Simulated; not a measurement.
Two isomers of C5H6: A = `CC1=CC=C1`, B = `C#C/C=C/C`.

Gas-phase electronic energies from the program, PBE0-D4/def2-TZVP geometries. CCSD(T)/CBS adds triple-zeta CCSD(T) − MP2 to the extrapolated MP2 energy (def2 sets, frozen cores). DFT in def2-TZVPP.

Question: Which isomer does CCSD(T)/CBS put lower? Give the gap. (Best estimate.)

Answer: the program gave: B, by 130.6 kJ/mol.

Question: Give E(B) − E(A) in kJ/mol with CCSD(T)/def2-TZVPP, B2PLYP, CCSD(T)/def2-SVP, CCSD/def2-TZVPP, MP2/def2-TZVPP, ωB97M-V, BLYP-D4. (Estimate.)

Answer: the program gave: CCSD(T)/def2-TZVPP -132.5, B2PLYP -151.4, CCSD(T)/def2-SVP -128.7, CCSD/def2-TZVPP -137.1, MP2/def2-TZVPP -143.7, ωB97M-V -132.7, BLYP-D4 -153.0. None reverses the order clearly.

Question: Does the order hold for the free energy at 298.15 K (harmonic terms from PBE0-D4)? (An estimate is asked.)

Answer: Computed: Yes: G(B) − G(A) = -132.7 kJ/mol.

Largest T1 diagnostic: 0.012.

From r2SCAN to r2SCAN0 (25 % exact exchange), in def2-TZVPP and without D4, E(B) − E(A) moves by +5.3 kJ/mol. In def2-TZVPP, CCSD(T) changes the Hartree–Fock value by +35.4 kJ/mol (the triples alone add +4.6 kJ/mol) and MP2 by +24.2 kJ/mol.

Wall times of runs on species here (11 atoms): BLYP-D4/def2-TZVPP single point (2 runs), 1.1 to 3.3 s each; CCSD(T)/def2-TZVPP single point (2 runs), 2.1 to 13 min each. They ran on 2 threads of AMD EPYC 9R45 or Arm Neoverse V1. The hosts were shared with other jobs. The program was a development build.
